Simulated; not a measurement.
Born–Oppenheimer molecular dynamics of AlClH$_{3}$N (6 atoms, charge 0, multiplicity 1). It starts from a rough guess of a transition structure, not a stationary point.

Level of theory: UKS revPBE-D4/def2-SVP.

```json
{
  "ensemble": "NVE (velocity Verlet)",
  "time step": "0.5 fs",
  "steps asked": "150",
  "starting velocities drawn for": "1000 K",
  "seed": "641642"
}
```

First frame:

```xyz
6
Properties=species:S:1:pos:R:3
Al 0.220 0.505 0.577
H 1.250 -0.640 -0.702
N -0.915 -0.332 -0.392
H 0.280 -0.749 -0.845
Cl 1.050 1.722 1.971
H -1.885 -0.507 -0.609
```

Problem. What does the run give?

Solution. All steps were run.

```yaml
steps_done: 150
time_covered: 75 fs
mean_temperature_over_the_second_half: 3846 K
spread_of_the_potential_energy_over_the_second_half: 58.4 meV per atom
mean_potential_energy_of_the_second_half_above_the_start: -245.7 meV per atom
```

The conserved energy stayed within 2 meV per atom of its start (net change 0.34 meV per atom), so the integration is sound. The system heated up, since it started high on the potential surface and ran downhill. A run of 0.075 ps of so small a system gives no equilibrium averages. The orbitals stay closed-shell, which can raise the energy where a bond breaks towards radicals; this wasn't checked here.

Problem. What happens to the structure?

Solution. The step under study would form H2–H4 and break Al1–H2, N3–H4. These pairs go: H2–H4 0.99 → 4.29 Å, Al1–H2 2.00 → 1.60 Å, N3–H4 1.34 → 1.18 Å. In the last frame they stand as before the step (other bonds may differ from the relaxed reactants and products). Also parted: Al1–H4 1.90 → 2.94 Å. It ends as one piece, AlClH3N. Pairs count as bonded within 1.25 times the sum of covalent radii (0.12 Å more for H–H). The details hang on the random start.

Problem. How do temperature and energy run in time?

Solution. 
```
time (fs)  T (K)  potential energy less start (eV)  conserved less start (meV/atom)
      0.0   1000                             0.000                             0.00
      2.5   1028                            -0.015                            -0.06
      5.0   1460                            -0.237                             0.10
      7.5   2481                            -0.773                            -1.18
     10.0   2737                            -0.899                            -0.08
     12.5   3381                            -1.235                            -0.65
     15.0   2374                            -0.711                            -0.01
     17.5   2366                            -0.715                            -1.37
     20.0   1276                            -0.139                             0.69
     22.5   2176                            -0.612                            -0.62
     25.0   1914                            -0.471                             0.17
     27.5   3249                            -1.172                            -1.58
     30.0   2755                            -0.904                             0.68
     32.5   3709                            -1.405                            -0.66
     35.0   3070                            -1.070                             0.12
     37.5   3749                            -1.430                            -1.50
     40.0   2370                            -0.702                             1.02
     42.5   3048                            -1.062                            -0.63
     45.0   2720                            -0.888                             0.23
     47.5   4083                            -1.602                            -1.25
     50.0   3283                            -1.173                             1.15
     52.5   4078                            -1.597                            -0.87
     55.0   3379                            -1.229                             0.20
     57.5   4396                            -1.759                            -0.60
     60.0   4370                            -1.741                             0.27
     62.5   4350                            -1.737                            -0.83
     65.0   3635                            -1.361                             0.20
     67.5   4683                            -1.908                            -0.68
     70.0   4385                            -1.747                             0.60
     72.5   4839                            -1.993                            -1.33
     75.0   3683                            -1.385                             0.34
```

The run took 3.7 min on 1 thread of Intel(R) Xeon(R) Platinum 8488C (Sapphire Rapids) (shared host), peak memory 0.14 GiB.
